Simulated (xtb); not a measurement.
Level of theory: GFN2-xTB in xtb 6.7.1.

```
xtb start.xyz --ohess tight --gfn 2 --chrg 0 --uhf 0 --iterations 400

# start.xyz
12

C     -1.350315     0.312762    -0.478119
C     -0.498212    -0.779117     0.167220
O      0.848699    -0.782616    -0.249521
C      1.615684     0.287972     0.239248
H     -1.054015     1.299868    -0.131478
H     -1.243529     0.273693    -1.559340
H     -2.394166     0.156526    -0.220334
H     -0.878388    -1.762024    -0.123343
H     -0.550721    -0.691738     1.263959
H      2.645498     0.082193    -0.047161
H      1.549400     0.355701     1.332740
H      1.310066     1.246781    -0.193867
```

Output:

```
[...]
         ::                     SUMMARY                     ::
         :::::::::::::::::::::::::::::::::::::::::::::::::::::
         :: total energy             -14.554561103158 Eh    ::
         :: gradient norm              0.000049333923 Eh/a0 ::
         :: HOMO-LUMO gap             11.953554418552 eV    ::
         ::.................................................::
         :: SCC energy               -14.715947203025 Eh    ::
         :: -> isotropic ES            0.019126673980 Eh    ::
         :: -> anisotropic ES          0.003273386444 Eh    ::
         :: -> anisotropic XC          0.003766411652 Eh    ::
         :: -> dispersion             -0.004912411707 Eh    ::
         :: repulsion energy           0.161386099867 Eh    ::
         :: add. restraining           0.000000000000 Eh    ::
         :: total charge              -0.000000000000 e     ::
         :::::::::::::::::::::::::::::::::::::::::::::::::::::

           -------------------------------------------------
          |                Numerical Hessian                |
           -------------------------------------------------
step length          :   0.00500
SCC accuracy         :   0.30000
Hessian scale factor :   1.00000
frozen atoms in %    :   0.00000    0
RMS gradient         :   0.00005
estimated CPU  time      0.00 min
estimated wall time      0.00 min

writing file <hessian>.

 projected vibrational frequencies (cm⁻¹)
eigval :       -0.00    -0.00     0.00     0.00     0.00     0.00
eigval :      103.93   182.79   244.23   365.59   466.53   824.81
eigval :      887.19  1021.08  1074.65  1102.21  1131.72  1139.26
eigval :     1199.67  1283.75  1342.01  1397.97  1406.96  1464.13
eigval :     1472.69  1485.60  1496.26  1499.83  2853.61  2896.90
eigval :     2925.84  2967.02  3024.50  3039.05  3046.00  3047.85
           -------------------------------------------------
          |                Property Printout                |
           -------------------------------------------------

    * Orbital Energies and Occupations

         #    Occupation            Energy/Eh            Energy/eV
      -------------------------------------------------------------
         1        2.0000           -0.6934264             -18.8691
         2        2.0000           -0.6381181             -17.3641
         3        2.0000           -0.6121922             -16.6586
         4        2.0000           -0.5822263             -15.8432
         5        2.0000           -0.5469063             -14.8821
         6        2.0000           -0.5428699             -14.7722
         7        2.0000           -0.5281673             -14.3722
         8        2.0000           -0.4935031             -13.4289
         9        2.0000           -0.4812740             -13.0961
        10        2.0000           -0.4687433             -12.7552
        11        2.0000           -0.4539163             -12.3517
        12        2.0000           -0.4360178             -11.8646
        13        2.0000           -0.3971248             -10.8063 (HOMO)
        14                          0.0421603               1.1472 (LUMO)
        15                          0.1042384               2.8365
        16                          0.1199610               3.2643
        17                          0.1268666               3.4522
        18                          0.1636557               4.4533
        19                          0.1711138               4.6562
        20                          0.1795205               4.8850
        21                          0.2093805               5.6975
        22                          0.2287126               6.2236
        23                          0.2544748               6.9246
        24                          0.2932579               7.9800
      -------------------------------------------------------------
                  HL-Gap            0.4392850 Eh           11.9536 eV
             Fermi-level           -0.1774822 Eh           -4.8295 eV

     #   Z          covCN         q      C6AA      α(0)
     1   6 C        3.750    -0.115    22.767     6.805
     2   6 C        3.697     0.083    19.362     6.294
     3   8 O        1.701    -0.316    19.277     5.928
     4   6 C        3.647     0.043    20.169     6.453
     5   1 H        0.925     0.041     2.442     2.444
     6   1 H        0.925     0.050     2.322     2.383
     7   1 H        0.925     0.040     2.454     2.450
     8   1 H        0.924     0.048     2.349     2.397
     9   1 H        0.923     0.018     2.757     2.596
    10   1 H        0.925     0.054     2.268     2.355
    11   1 H        0.924     0.025     2.655     2.548
    12   1 H        0.924     0.029     2.595     2.519

 Mol. C6AA /au·bohr⁶  :        934.689104
 Mol. C8AA /au·bohr⁸  :      18684.457482
 Mol. α(0) /au        :         45.172197

Wiberg/Mayer (AO) data.
largest (>0.10) Wiberg bond orders for each atom

 ---------------------------------------------------------------------------
     #   Z sym  total        # sym  WBO       # sym  WBO       # sym  WBO
 ---------------------------------------------------------------------------
     1   6 C    3.996 --     2 C    1.008     6 H    0.987     5 H    0.986
                             7 H    0.986
     2   6 C    3.955 --     1 C    1.008     3 O    0.986     8 H    0.971
                             9 H    0.968
     3   8 O    2.076 --     4 C    0.999     2 C    0.986
     4   6 C    3.956 --     3 O    0.999    10 H    0.981    12 H    0.977
                            11 H    0.977
     5   1 H    0.998 --     1 C    0.986
     6   1 H    0.998 --     1 C    0.987
     7   1 H    0.998 --     1 C    0.986
     8   1 H    0.998 --     2 C    0.971
     9   1 H    1.000 --     2 C    0.968
    10   1 H    0.997 --     4 C    0.981
    11   1 H    0.999 --     4 C    0.977
    12   1 H    0.999 --     4 C    0.977
 ---------------------------------------------------------------------------

Topologies differ in total number of bonds
Writing topology from bond orders to xtbtopo.mol

molecular dipole:
                 x           y           z       tot (Debye)
 q only:       -0.217       0.350       0.206
   full:       -0.273       0.475       0.323       1.617
molecular quadrupole (traceless):
                xx          xy          yy          xz          yz          zz
 q only:        1.552       2.025      -0.858       0.835      -0.445      -0.694
  q+dip:        0.621       2.152      -1.076       0.932      -0.743       0.455
Molecule has no symmetry elements
It seems to be the C1 point group
   full:        1.160       2.404      -1.082       0.979      -0.662      -0.077

           -------------------------------------------------
          |                Geometry Summary                 |
           -------------------------------------------------

      molecular mass/u    :       60.0951386
   center of mass at/Å    :        0.1690857      -0.2278942      -0.0753647
  moments of inertia/u·Å² :        0.3163915E+02   0.9707635E+02   0.1121580E+03
rotational constants/cm⁻¹ :        0.5328092E+00   0.1736533E+00   0.1503025E+00

 * 11 selected distances

     #   Z          #   Z                                           value/Å
     1   6 C        2   6 C                                       1.5279863 (max)
     2   6 C        3   8 O                                       1.4099131
     3   8 O        4   6 C                                       1.4047491
     1   6 C        5   1 H                                       1.0873510
     1   6 C        6   1 H                                       1.0871838
     1   6 C        7   1 H                                       1.0865026 (min)
     2   6 C        8   1 H                                       1.0931912
     2   6 C        9   1 H                                       1.1014667
     4   6 C       10   1 H                                       1.0885275
     4   6 C       11   1 H                                       1.0975909
     4   6 C       12   1 H                                       1.0955847

 * 3 distinct bonds (by element types)

   Z      Z             #   av. dist./Å        max./Å        min./Å
   1 H    6 C           8     1.0921748     1.1014667     1.0865026
   6 C    6 C           1     1.5279863     1.5279863     1.5279863
   6 C    8 O           2     1.4073311     1.4099131     1.4047491

           -------------------------------------------------
          |               Frequency Printout                |
           -------------------------------------------------
 projected vibrational frequencies (cm⁻¹)
eigval :       -0.00    -0.00     0.00     0.00     0.00     0.00
eigval :      103.93   182.79   244.23   365.59   466.53   824.81
eigval :      887.19  1021.08  1074.65  1102.21  1131.72  1139.26
eigval :     1199.67  1283.75  1342.01  1397.97  1406.96  1464.13
eigval :     1472.69  1485.60  1496.26  1499.83  2853.61  2896.90
eigval :     2925.84  2967.02  3024.50  3039.05  3046.00  3047.85
 reduced masses (amu)
   1:  7.95   2: 11.09   3: 10.42   4: 10.73   5: 11.37   6: 10.09   7:  5.62   8:  1.91
   9:  4.37  10:  9.08  11:  9.22  12:  2.37  13:  8.78  14:  8.77  15:  8.33  16:  4.53
  17:  5.41  18:  9.91  19:  6.57  20:  3.03  21:  3.37  22:  3.16  23:  2.45  24:  1.85
  25:  1.59  26:  1.55  27:  1.57  28:  1.57  29:  1.72  30:  1.86  31:  1.51  32:  1.70
  33:  1.69  34:  1.87  35:  1.59  36:  1.71
 IR intensities (km·mol⁻¹)
   1:  1.30   2:  0.87   3:  0.97   4:  0.14   5:  0.44   6:  0.50   7:  3.05   8:  1.22
   9:  2.55  10:  5.51  11:  5.99  12:  6.96  13: 13.10  14: 21.54  15: 15.56  16: 12.92
  17: 22.03  18: 72.97  19: 11.90  20:  5.40  21: 17.78  22: 10.38  23:  0.99  24:  0.29
  25:  4.55  26:  2.05  27:  4.87  28:  0.98  29: 71.84  30: 62.44  31: 43.85  32: 30.73
  33: 21.05  34: 41.54  35: 21.55  36: 29.45
 Raman intensities (Ä⁴*amu⁻¹)
   1:  0.00   2:  0.00   3:  0.00   4:  0.00   5:  0.00   6:  0.00   7:  0.00   8:  0.00
   9:  0.00  10:  0.00  11:  0.00  12:  0.00  13:  0.00  14:  0.00  15:  0.00  16:  0.00
  17:  0.00  18:  0.00  19:  0.00  20:  0.00  21:  0.00  22:  0.00  23:  0.00  24:  0.00
  25:  0.00  26:  0.00  27:  0.00  28:  0.00  29:  0.00  30:  0.00  31:  0.00  32:  0.00
  33:  0.00  34:  0.00  35:  0.00  36:  0.00
 output can be read by thermo (or use thermo option).
 writing <g98.out> molden fake output.
 recommended (thermochemical) frequency scaling factor: 1.0
           -------------------------------------------------
          |             Thermodynamic Functions             |
           -------------------------------------------------

c1  symmetry found (for desy threshold:  0.10E+00) used in thermo

          ...................................................
          :                      SETUP                      :
          :.................................................:
          :  # frequencies                          30      :
          :  # imaginary freq.                       0      :
          :  linear?                             false      :
          :  only rotor calc.                    false      :
          :  symmetry                               c1      :
          :  rotational number                       1      :
          :  scaling factor                  1.0000000      :
          :  rotor cutoff                   50.0000000 cm⁻¹ :
          :  imag. cutoff                  -20.0000000 cm⁻¹ :
          :.................................................:

    mode    ω/cm⁻¹     T·S(HO)/kcal·mol⁻¹    T·S(FR)/kcal·mol⁻¹   T·S(vib)
   ------------------------------------------------------------------------
       1    103.93    -1.00752 ( 94.92%)    -0.83920 (  5.08%)    -0.99896
       2    182.79    -0.68565 ( 99.44%)    -0.67218 (  0.56%)    -0.68557
       3    244.23    -0.52829 ( 99.82%)    -0.58644 (  0.18%)    -0.52839
   ------------------------------------------------------------------------

   temp. (K)  partition function   enthalpy   heat capacity  entropy
                                   cal/mol     cal/K/mol   cal/K/mol   J/K/mol
 298.15  VIB   9.06                 1720.343     12.059     10.120
         ROT  0.448E+05              888.752      2.981     24.266
         INT  0.406E+06             2609.095     15.040     34.386
         TR   0.451E+27             1481.254      4.968     38.183
         TOT                        4090.3490    20.0079    72.5691   303.6291

       T/K    H(0)-H(T)+PV         H(T)/Eh          T*S/Eh         G(T)/Eh
   ------------------------------------------------------------------------
    298.15    0.651839E-02    0.112211E+00    0.344799E-01    0.777309E-01
   ------------------------------------------------------------------------

         :::::::::::::::::::::::::::::::::::::::::::::::::::::
         ::                  THERMODYNAMIC                  ::
         :::::::::::::::::::::::::::::::::::::::::::::::::::::
         :: total free energy         -14.476830216233 Eh   ::
         ::.................................................::
         :: total energy              -14.554561103158 Eh   ::
         :: zero point energy           0.105692418424 Eh   ::
         :: G(RRHO) w/o ZPVE           -0.027961531499 Eh   ::
         :: G(RRHO) contrib.            0.077730886925 Eh   ::
         :::::::::::::::::::::::::::::::::::::::::::::::::::::

optimized geometry written to: xtbopt.xyz

           -------------------------------------------------
          | TOTAL ENERGY              -14.554561103158 Eh   |
          | TOTAL ENTHALPY            -14.442350298644 Eh   |
          | TOTAL FREE ENERGY         -14.476830216233 Eh   |
          | GRADIENT NORM               0.000049333930 Eh/α |
          | HOMO-LUMO GAP              11.953554432994 eV   |
           -------------------------------------------------

------------------------------------------------------------------------
```

Cost: roughly 0.29 core-seconds.
